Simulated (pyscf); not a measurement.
Thermochemistry of product channels of H₃C–CH₂–ZnH (SMILES C[CH2][ZnH]) + H₂Se (SMILES [SeH2]) on the singlet surface, in kcal/mol, from ωB97M-D3(BJ)/def2-TZVP energies (ideal gas, 1 atm, RRHO with modes under 100 cm⁻¹ raised to 100, one conformer, R ln 2 for chiral ones without a mode under 150 cm⁻¹). Optimised with ωB97X-D3(BJ)/def2-SVP in PySCF. The structure of H₃C–CH₂–Zn–SeH keeps one small imaginary mode (22i cm⁻¹), so it is not a strict minimum; this mode is also counted as 100 cm⁻¹, which makes its ΔG less certain.

```json
[
 {"products": "H₃C–CH₃ (SMILES CC) + HZn–SeH (SMILES [ZnH][SeH])", "ΔE": "-35.2", "ΔH(298 K)": "-32.8", "ΔG(298 K)": "-32.4", "ΔG(600 K)": "-31.8"},
 {"products": "H₃C–CH₂–Zn–SeH (SMILES C[CH2][Zn][SeH]) + H₂ (SMILES [H][H])", "ΔE": "-22.3", "ΔH(298 K)": "-22.3", "ΔG(298 K)": "-20.5", "ΔG(600 K)": "?"}
]
```

Question: What belongs in the gaps?

Answer: 
- H₃C–CH₂–Zn–SeH (SMILES C[CH2][Zn][SeH]) + H₂ (SMILES [H][H]), ΔG(600 K): -19.2

These are energies of the channels, which say nothing of barriers. Elements up to Kr have no core potential and no relativistic terms here.
